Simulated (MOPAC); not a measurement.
# AlF2 (SMILES [F][Al][F]): PM7

Aim: the adiabatic ionisation energy of AlF2 at PM7, from 2 runs. 

The results are computed with MOPAC 23.2.5.

10 further runs of the same task are left out: 10 set aside as unsound or not needed.

## Step 1: The structure to begin with

AlF2: 3 atoms, total charge 0, spin state doublet. As SMILES, `[F][Al][F]`. All atoms were displaced at random from a relaxed shape. The run starts from this shape.

Bond lengths: F1–Al2 1.635 Å, Al2–F3 1.648 Å. Angles: F1–Al2–F3 120.1°.

## Step 2: A structure relaxation at PM7

File job.mop:

```
PM7 GNORM=0.05 BONDS PRECISE DOUBLET DISP CYCLES=300 AUX(PRECISION=9) THREADS=1
AlF2 charge 0
[F][Al][F]
F      0.524547    -1.350307     0.142954
Al     0.382568     0.274157     0.257902
F     -0.929425     1.035994    -0.386744
```

The run is started by

```sh
$ mopac job.mop
```

job.out:

```text
MOPAC v23.2.5
PM7 CALCULATION RESULTS
[...]
 *  GNORM      - EXIT WHEN GRADIENT NORM DROPS BELOW 0.050
[...]
           Empirical Formula: F2 Al  =     3 atoms
      MOLECULAR POINT GROUP   :   C2v
[...]
 CYCLE:     1 TIME:   0.000 TIME LEFT:  2.00D  GRAD.:    74.216 HEAT: -152.6604
[...]
 CYCLE:     9 TIME:   0.000 TIME LEFT:  2.00D  GRAD.:     0.035 HEAT: -156.0291
[...]
     SCF FIELD WAS ACHIEVED
[...]
                              SUM =       -156.02913 KCAL/MOL = FINAL HEAT OF FORMATION
          TOTAL ENERGY            =       -999.36450 EV
          ELECTRONIC ENERGY       =      -1544.69824 EV
          CORE-CORE REPULSION     =        545.33374 EV
          COSMO AREA              =         85.02 SQUARE ANGSTROMS
          COSMO VOLUME            =         70.49 CUBIC ANGSTROMS
          GRADIENT NORM           =          0.03451          =       0.01993 PER ATOM
          IONIZATION POTENTIAL    =         10.787796 EV
          ALPHA SOMO LUMO (EV)    =        -10.788 -0.215
          BETA  SOMO LUMO (EV)    =        -15.461  0.361
          NO. OF ALPHA ELECTRONS  =          9
          NO. OF BETA  ELECTRONS  =          8
          MOLECULAR WEIGHT        =         64.9783         POINT GROUP:  C2v
[...]
                             CARTESIAN COORDINATES
   1    F        0.628767189    -1.366535636     0.199467564
   2   Al        0.269759146     0.194685577     0.185107700
   3    F       -0.899208429     1.146930457    -0.356507017
           Empirical Formula: F2 Al  =     3 atoms
      MOLECULAR POINT GROUP   :   C2v
[...]
              NET ATOMIC CHARGES AND DIPOLE CONTRIBUTIONS
  ATOM NO.   TYPE          CHARGE      No. of ELECS.   s-Pop       p-Pop       d-Pop
    1          F          -0.332124        7.3321     1.89162     5.44051
    2         Al           0.664268        2.3357     0.91526     0.81109     0.60938
    3          F          -0.332144        7.3321     1.89163     5.44052
 DIPOLE           X         Y         Z       TOTAL
 POINT-CHG.     1.292     0.971     0.841     1.822
 HYBRID        -0.846    -0.636    -0.551     1.193
 SUM            0.446     0.336     0.291     0.630
[...]
                    (S**2)  =    0.751537
[...]
 * JOB ENDED NORMALLY *
[...]
```

Run time: 0.04 s. Hardware: 1 thread of Arm Neoverse V1, shared host.

Step by step:

```
step  energy from the first frame kept (eV)  largest force (eV/Å)
   0                                 0.0000                2.1968
   1                                -0.0886                0.5916
   2                                -0.0943                0.8890
   3                                -0.1178                0.5097
   4                                -0.1393                0.3382
   5                                -0.1448                0.2209
   6                                -0.1460                0.0491
   7                                -0.1461                0.0028
   8                                -0.1461                0.0012
```

After the run. Bond lengths: F1–Al2 1.602 Å, Al2–F3 1.602 Å. Angles: F1–Al2–F3 138.2°.

## Step 3: The singlet cation: a structure relaxation at PM7

File alf2.mop:

```
DISP CHARGE=1 CYCLES=300 GNORM=0.05 PM7 AUX(PRECISION=6) T=10M THREADS=1
job AlF2

F      0.628767 +1    -1.366536 +1     0.199468 +1
Al     0.269759 +1     0.194686 +1     0.185108 +1
F     -0.899208 +1     1.146930 +1    -0.356507 +1
```

The run is started by

```sh
$ mopac alf2.mop
```

alf2.out:

```text
MOPAC v23.2.5
PM7 CALCULATION RESULTS
[...]
 *  GNORM      - EXIT WHEN GRADIENT NORM DROPS BELOW 0.050
[...]
           Empirical Formula: F2 Al  =     3 atoms
      MOLECULAR POINT GROUP   :   C2v
[...]
 CYCLE:     1 TIME:   0.000 TIME LEFT: 10.00M  GRAD.:   166.114 HEAT:  50.87714
[...]
 CYCLE:    10 TIME:   0.000 TIME LEFT: 10.00M  GRAD.:     0.034 HEAT:  41.53587
[...]
     SCF FIELD WAS ACHIEVED
[...]
                              SUM =         41.53587 KCAL/MOL = FINAL HEAT OF FORMATION
          TOTAL ENERGY            =       -990.79754 EV
          ELECTRONIC ENERGY       =      -1559.93099 EV
          CORE-CORE REPULSION     =        569.13345 EV
          COSMO AREA              =         83.34 SQUARE ANGSTROMS
          COSMO VOLUME            =         68.88 CUBIC ANGSTROMS
          GRADIENT NORM           =          0.03415          =       0.01971 PER ATOM
          IONIZATION POTENTIAL    =         22.185297 EV
          HOMO LUMO ENERGIES (EV) =        -22.185 -6.352
          NO. OF FILLED LEVELS    =          8
          MOLECULAR WEIGHT        =         64.9783         POINT GROUP:  C2v
[...]
                             CARTESIAN COORDINATES
   1    F        0.619691370    -1.300395046     0.202300055
   2   Al        0.233998240     0.167838966     0.161833804
   3    F       -0.847515495     1.112783240    -0.331602690
           Empirical Formula: F2 Al  =     3 atoms
      MOLECULAR POINT GROUP   :   C2v
[...]
              NET ATOMIC CHARGES AND DIPOLE CONTRIBUTIONS
  ATOM NO.   TYPE          CHARGE      No. of ELECS.   s-Pop       p-Pop       d-Pop
    1          F          -0.117905        7.1179     1.86529     5.25262
    2         Al           1.235800        1.7642     0.09474     0.70965     0.95981
    3          F          -0.117895        7.1179     1.86529     5.25261
 DIPOLE           X         Y         Z       TOTAL
 POINT-CHG.     1.371     1.031     0.893     1.934
 HYBRID         1.376     1.035     0.896     1.941
 SUM            2.747     2.066     1.788     3.875
[...]
 * JOB ENDED NORMALLY *
[...]
```

Wall time 0.04 s (1 thread of Arm Neoverse V1, shared host).

The path in brief:

```
step  energy from the first frame kept (eV)  largest force (eV/Å)
   0                                 0.0000                4.4793
   1                                -0.3997                0.8153
   2                                -0.4045                0.2597
   3                                -0.4049                0.1155
   4                                -0.4050                0.0108
   5                                -0.4050                0.0078
   6                                -0.4051                0.0139
   7                                -0.4051                0.0043
   8                                -0.4051                0.0020
   9                                -0.4051                0.0011
```

After the run. Bond lengths: F1–Al2 1.519 Å, Al2–F3 1.519 Å. Angles: F1–Al2–F3 142.3°.

## Step 4: What came out

Level: PM7.

| quantity | value |
| --- | --- |
| run 1, PM7: total energy at the end | -36.72597 Eh |
| run 1, PM7: dipole moment | 0.63 D |
| run 1, PM7: HOMO energy (over α and β) | -10.79 eV |
| run 1, PM7: LUMO energy (over α and β) | -0.21 eV |
| run 1, PM7: dispersion energy | -0.12 kJ/mol |
| run 1, PM7: heat of formation | -156.0 kcal/mol |
| run 1, PM7: ⟨S²⟩ | 0.752 |
| singlet cation: total energy at the end | -36.41114 Eh |
| singlet cation: HOMO energy | -22.18 eV |
| singlet cation: LUMO energy | -6.35 eV |
| singlet cation: HOMO–LUMO gap | 15.83 eV |
| singlet cation: dispersion energy | -0.10 kJ/mol |
| singlet cation: heat of formation | 41.5 kcal/mol |
| adiabatic ionisation energy (to the singlet cation, no zero-point term) | 8.567 eV |

**Reading.** The adiabatic ionisation energy (to the singlet cation, no zero-point term) is 8.57 eV (198 kcal/mol). The optimisation (run 1, PM7) took 8 steps and changed the energy by -0.146 eV. The optimisation (singlet cation) took 9 steps and changed the energy by -0.405 eV.
